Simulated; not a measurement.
The first iterations of a band of CH$_{5}$OPS (9 atoms, charge 0, multiplicity 1).

All numbers below come from RKS PBE0/def2-SVP.

- movable images: 9
- climbing image: yes
- spring: 5.0 eV/Å²
- optimiser: quadratic models (default)
- start path: IDPP
- force threshold: 0.05 eV/Å
- iteration limit: 60
- end points: relaxed

Image 0:

```xyz
9
Properties=species:S:1:pos:R:3
O -0.354 0.487 -1.498
C 0.632 0.745 -0.573
S 1.370 -0.733 0.249
P -0.234 -1.518 1.381
H -1.145 0.193 -1.032
H 0.309 1.433 0.231
H 1.484 1.199 -1.101
H -1.247 -1.551 0.367
H -0.727 -0.302 1.960
```

Image 10:

```xyz
9
Properties=species:S:1:pos:R:3
O -0.604 0.352 -1.322
C 0.507 0.701 -0.578
S 1.273 -0.680 0.360
P -0.303 -1.337 1.624
H -0.343 -0.337 -1.946
H 0.199 1.485 0.130
H 1.344 1.091 -1.189
H -1.356 -1.235 0.664
H -0.628 -0.085 2.240
```

| iteration | highest image above the first end (eV) | largest band force component (eV/Å) |
| --- | --- | --- |
| 1 | 0.220 | 0.840 |
| 2 | 0.106 | 0.531 |

Q: Does the band converge within its limit, and where does its top end?

A: It converged. It ended after 7 iterations with the highest image 0.074 eV above the first end. A vibrational analysis at the climbing image gives one clearly imaginary mode, 411i cm⁻¹: a first-order saddle point.

Run time: 100 s on 1 thread of AMD EPYC 9R45 96-Core Processor (Zen 5) (shared host), peak memory 0.21 GiB.
